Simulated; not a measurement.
As2⁺, doublet: the ladder up to RCCSDTQ

Geometry: that of the As2, triplet, kept fixed.

```json
{"atom": "As", "x (Å)": "0.0000", "y (Å)": "0.0000", "z (Å)": "0.0000"}
{"atom": "As", "x (Å)": "0.0000", "y (Å)": "0.0000", "z (Å)": "2.2756"}
```

Basis cc-pVDZ. Correlated methods freeze the noble-gas cores and the filled d shells of p-block atoms, which leaves 9 electrons in 26 orbitals. R marks a restricted (for open shells ROHF) determinant, U an unrestricted one. Active spaces: valence = (9e, 8o) chosen from the atoms' valence shells. No spin–orbit coupling is included, and no scalar relativity.

Full CI isn't at hand for all of this; RCCSDTQ serves as the reference, and is uncertain by about the last step of the cluster series. The frozen core follows each run's orbitals, which can shift R against U totals by a few meV for light atoms and by up to 0.1 eV past Ca.

For open shells CISD and CISDTQ are restricted-active-space CI with the open shells as a complete middle space.

```
UHF ⟨S²⟩                          : 1.419
T1 diagnostic (RCCSD)             : 0.0189
largest doubles amplitude (RCCSD) : 0.189
```

```tsv
level	E − E(RHF) (eV)
RMP2	-4.9260
RCCSD	-5.5175
RCCSD(T)	-5.8318
```

Problem. Estimate how far RCCSDTQ in cc-pVDZ lies from RCCSD(T). The table doesn't fix it; the size of (T) and the diagnostics are the guide.

Solution. RCCSDTQ in cc-pVDZ lies 7.2 kJ/mol below RCCSD(T), which is 24 % of the (T) step (-30.3 kJ/mol). A doubles amplitude is large, but (T) still catches most of what CCSD lacks. The miss exceeds 1 kcal/mol.

The other levels:

```
                   level  E − E(RCCSDTQ) (kJ/mol)  share of correlation (%)     wall time
                    CISD                     81.8                     85.65         2.7 s
                 BCCD(T)                      7.4                     98.70          17 s
                  RCCSDT                      4.7                     99.18             –
                  CISDTQ                      5.2                     99.10  6.5 s (H100)
               RCCSDT(Q)                      0.2                     99.97          24 s
  CASSCF (valence space)                    330.8                     41.95             –
  NEVPT2 (valence space)                     67.9                     88.08         5.5 s
  MRCISD (valence space)                     20.6                     96.38             –
MRCISD+Q (valence space)                     -2.3                    100.40         6.5 s
```

The correlation energy at RCCSDTQ, counted from RHF, is -5.906 eV. That run took 20 s on 2 threads of AMD EPYC 7R13 with a shared H100 80 GB, shared host.

Run but not shown, since their state, orbitals or frozen core can't be matched to the reference's or they repeat it: UHF, UMP2, UCCSD, UCCSD(T), UCCSDT, UCCSDT(Q), UCCSDTQ.

Times hold each run's SCF and search for its determinant on a shared host, so for small cases they say little of a method's own cost; rows without a card ran on 1 thread of AMD EPYC 7R13.

Natural occupations of CASSCF (valence space) about the gap: 1.987 1.976 1.953 1.867 0.969 0.139 0.060 0.048; effectively unpaired electrons, Σ n²(2−n)², 1.16.
